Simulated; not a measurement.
# B₂+ (quartet): trial inputs and their diagnosis at distance B1–B2 = 5.557 Å

2 inputs are run for B₂+ (quartet) as typed; the log has to tell whether the result can be used and what must change.

The runs use an electronic-structure code, Gaussian basis; the settings change from run to run.

29 further runs of the same task are left out: 8 for a known fault of the program, 15 that didn't finish, 6 set aside as unsound or not needed. Runs told in other sessions of the task aren't counted.

## Step 1: The system

The geometry derives from a PBE0/def2-TZVP stationary point (not a proven minimum). One bond is set to the value named and the two fragments are kept rigid.

2 atoms, charge 1, spin multiplicity 4.

Atoms are counted from 1 here; the program's logs count them from 0.

No contacts short enough for the rule that draws bonds.

## Step 2: Attempt 1

Input file in.yaml:

```yaml
crystal:
  periodic: [false, false, false]
  atoms:
    - {symbol: B, position_ang: [0.000000, 0.000000, 0.000000]}
    - {symbol: B, position_ang: [0.000000, 0.000000, 5.557000]}
basis:
  gaussian: {orbitals: def2-SVPD}
total_charge: 1
magnetization: {spin_polarized: false, initial_magnetization: 3}
correlation: {method: fic_mrcisd_q, electrons: valence, active_space: {window: {electrons: 5, orbitals: 5}, states: [{multiplicity: 4, weights: [1, 1]}], root: 2}}
accuracy: high
```

Command:

```console
$ dft run in.yaml --threads 1 --pin off --events-out ev --progress --plain --max-ram 2393MiB
```

Standard output:

```text
Error: the active space averages no state 2, counted from zero
```

It took 0.03 s on 1 thread of Arm Neoverse V1, shared host.

Diagnosis: The run was refused. The root asked for lies beyond the states averaged. Fix: average more states or name a lower root.

## Step 3: Attempt 2

Input file in.yaml:

```yaml
crystal:
  periodic: [false, false, false]
  atoms:
    - {symbol: B, position_ang: [0.000000, 0.000000, 0.000000]}
    - {symbol: B, position_ang: [0.000000, 0.000000, 5.557000]}
basis:
  gaussian: {orbitals: def2-SVP}
total_charge: 1
correlation: {method: fic_mrcisd_q, electrons: outside_noble_gas, active_space: {window: {electrons: 5, orbitals: 5}}}
accuracy: high
scf: {lower_state_search: full}
magnetization: {spin_polarized: true, initial_magnetization: 3}
```

Same command.

Standard output:

```text
Error: invalid value for `correlation.active_space`: it starts from restricted Hartree–Fock orbitals; set hamiltonian.xc: hf without magnetization.spin_polarized
```

Wall time 0.03 s (1 thread of Arm Neoverse V1, shared host).

What is wrong: The run was refused. An active space is asked on unrestricted orbitals. To mend it, drop spin_polarized: true.

## Step 4: Summary

| attempt | level | ended | cause | time |
| --- | --- | --- | --- | --- |
| 1 | MRCISD+Q(5,5)/def2-SVPD | refused | the root asked for lies beyond the states averaged | 0.03 s |
| 2 | MRCISD+Q(5,5)/def2-SVP | refused | an active space is asked on unrestricted orbitals | 0.03 s |

2 refused.
